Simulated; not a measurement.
**Energy of Mg (space group No. 141) less that of hcp Mg, by level of theory**

The phase with space group No. 141 is a hypothetical form of Mg in the β-Sn structure. No measured value is used here.

### Question
Put these levels in order of the energy of Mg (space group No. 141) less that of hcp Mg that they give for Mg, smallest first: PBE, PBE-D3(BJ), PBEsol, r²SCAN.

### Answer
PBE (268 meV/atom), PBEsol (277 meV/atom), PBE-D3(BJ) (296 meV/atom), r²SCAN (320 meV/atom)

Each level is taken at its own relaxed cell. The program's density-functional and Hartree–Fock values are scalar-relativistic unless marked +SOC, with PAW data made under PBE.
